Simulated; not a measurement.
Job for the program: R-B3LYP/def2-TZVPPD on CH3NO (SMILES NC=O) with ghost functions, monomers drawn apart or pushed together. Files ending in .json are basis or fitting sets from the Basis Set Exchange.

Input:
```yaml
crystal:
  periodic: [false, false, false]
  atoms:
    - {symbol: N, position_ang: [1.21521208, 0.71301016, 4.15244415]}
    - {symbol: C, position_ang: [0.09135693, 0.03258486, 4.47661389]}
    - {symbol: O, position_ang: [-0.65610678, -0.49272948, 3.68043552]}
    - {symbol: H, position_ang: [1.47395733, 0.80694746, 3.18264135]}
    - {symbol: H, position_ang: [1.79441488, 1.12774194, 4.86048042]}
    - {symbol: H, position_ang: [-0.08632418, -0.00054990, 5.56663905]}
basis:
  gaussian:
    orbitals: def2-TZVPPD.json
    ghost_atoms:
      - {symbol: Ge, position_ang: [-0.15182131, -0.51402076, -0.00192693]}
      - {symbol: H, position_ang: [-1.49489666, 0.14345315, 0.32297864]}
      - {symbol: H, position_ang: [0.05049723, -0.53408449, -1.53086324]}
      - {symbol: H, position_ang: [-0.07597583, -1.94448337, 0.53690278]}
      - {symbol: H, position_ang: [0.99626272, 0.32648531, 0.59237580]}
hamiltonian:
  xc: {name: B3LYP}
scf: {lower_state_search: off}
```

It printed:

```
Functional definition: B3LYP
[...]
these checks for a lower state are left out or cut short: stability, starts, cluster_reference, orbital_swaps, neighbouring_geometries, increment
integrals: 0.22 GiB planned
1290 factors; their error is unknown
mean field: 1.72 GiB planned
mean field evaluation 1: about -4618.0611 eV, gradient 6.4e1 eV
mean field evaluation 2: about -4602.4126 eV, gradient 1.1e2 eV
mean field evaluation 4: about -4625.1474 eV, gradient 8.2e0 eV
mean field evaluation 8: about -4625.2749 eV, gradient 3.7e-1 eV
mean field evaluation 16: about -4625.2750 eV, gradient 2.4e-6 eV
mean field -4625.27502012 eV, -169.9757218655 hartree, gradient 2.8e-6 eV, S^2 0.000000; 0 other end points of the search recorded, 0 dependent functions left out
reference -4625.27525727 eV, -169.9757305807 hartree; 12, 12 occupied and 275, 275 virtual orbitals, 1290 factors
Total energy: -4625.27525727 eV, -169.9757305807 hartree
Checks for a lower state left out: stability, starts, cluster_reference, orbital_swaps, neighbouring_geometries, increment
```

Self-consistency was reached.

Cost: around 5 core-seconds (rough).
